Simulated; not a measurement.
**Telling isomers of C2H5FO apart by their spectra**

These gas-phase data were calculated for one isomer of C2H5FO at PBE0-D4/def2-SVP (harmonic, unscaled wavenumbers; equilibrium rotational constants with average atomic masses):

```
rotational constants            : 18.05, 5.658, 4.84 GHz
all wavenumbers above 1500 cm⁻¹ : 3181, 3132, 3111, 3018, 3001, 1506
dipole moment                   : 1.59 D (PBE0/def2-TZVPD)
```

Candidates:

(1) `C[C@H](O)F`, a singlet
(2) `COCF`, a singlet

**Question.** Assign the data to one candidate and say why.

**Answer.** Candidate (2). No mode falls between 3300 and 4000 cm⁻¹, where the O–H stretch of (1) would stand.

The same quantities for all candidates:

```
     rotational constants (GHz)         wavenumbers above 1500 cm⁻¹  dipole (D)  E above the lowest, PBE0-D4/def2-SVP (kcal/mol)
(1)         9.491, 8.932, 5.165        3877, 3193, 3187, 3079, 3018        1.58                                              0.0
(2)          18.05, 5.658, 4.84  3181, 3132, 3111, 3018, 3001, 1506        1.59                                             15.4
```

Harmonic stretches to hydrogen usually lie a few per cent above observed fundamentals. Each candidate is one conformer. Programs: an electronic-structure code.

Cost: 6 timed runs behind this (inputs of 9 atoms) took 3.9 to 48 s of wall time each (median 7.7 s), on 2 threads of Arm Neoverse V2. Launch command: `dft run input.yaml --threads 2 --pin off --max-ram 5220MiB --events-out events.jsonl --progress --plain --runs-dir runs`. The hosts were shared, and the program was a development build.
